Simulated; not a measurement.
# C₃H₅FO, SMILES C=CC(O)F: a rigid torsion scan

Computed with an electronic-structure code through its Python package.

Run as a notebook:

**Cell 1**
```python
import warnings

import dft as az
from ase import Atoms
```

**Cell 2**
```python
warnings.simplefilter('ignore', az.DeckWarning)
```

**Cell 3**
```python
atoms = Atoms(['C', 'C', 'C', 'O', 'F', 'H', 'H', 'H', 'H', 'H'], positions=[
    [-1.1407, -0.1334, -1.0137],
    [-0.6034, -0.5088, 0.1039],
    [0.7443, -0.1693, 0.5666],
    [1.4724, 0.795, -0.2515],
    [0.7244, 0.4008, 1.7881],
    [-2.2016, -0.3762, -1.2738],
    [-0.6476, 0.5643, -1.7231],
    [-1.1217, -1.1391, 0.7645],
    [1.4068, -1.0481, 0.6862],
    [1.4502, 1.5637, 0.3557],
])

# relax first, so that the scan starts from a minimum
first = (
    az.Crystal.molecule_from_ase(atoms).calculation()
    .basis(gaussian='cc-pVDZ')
    .functional('b3lyp')
    .scf(lower_state_search='off')
    .relax(force_tolerance=0.02, max_steps=80)
)
atoms.positions = first.run(threads=1).report['positions_ang']
```

**Cell 4**
```python
start = atoms.get_dihedral(3, 2, 1, 0)
energies = {}
for turn in range(0, 360, 30):
    turned = atoms.copy()
    turned.set_dihedral(3, 2, 1, 0, start + turn, indices=[0, 1, 5, 6, 7])
    model = (
        az.Crystal.molecule_from_ase(turned).calculation()
        .basis(gaussian='cc-pVDZ')
        .functional('b3lyp')
        .scf(lower_state_search='off')
    )
    energies[round((start + turn) % 360)] = model.run(threads=1).report['free_energy_ev']
floor = min(energies.values())
print('dihedral O3-C2-C1-C0 (deg)   E - E(min) (eV)')
for angle, e in sorted(energies.items()):
    print(f'{angle:8d} {(e - floor):14.3f}  ' + '#' * int(30 * (e - floor) / max(max(energies.values()) - floor, 1e-9)))
```
Output:
```text
dihedral O3-C2-C1-C0 (deg)   E - E(min) (eV)
      19          0.000
      49          0.063  #########
      79          0.095  #############
     109          0.059  ########
     139          0.087  ############
     169          0.145  #####################
     199          0.092  #############
     229          0.005
     259          0.040  #####
     289          0.160  #######################
     319          0.205  ##############################
     349          0.095  #############
```

The lowest point is at 19° and the highest at 319°, 0.205 eV (19.8 kJ/mol) above it, with the rest of the molecule held.

Notes:
- The settings weren't tested for convergence.
- The scan is rigid and the energies are electronic, in a modest basis. With rigid groups the curve can differ much from the relaxed path, the start wasn't checked as a minimum of this torsion, and equivalent turns needn't return to the same energy.
- b3lyp holds the VWN-RPA fit, as in Gaussian; the form of ORCA and Turbomole is b3lyp5.
- The whole script took 69 s on 1 thread of Arm Neoverse V1, on a shared host, peak memory 0.24 GiB.

(Lines on the test bed's own set-up are left out of the output.)
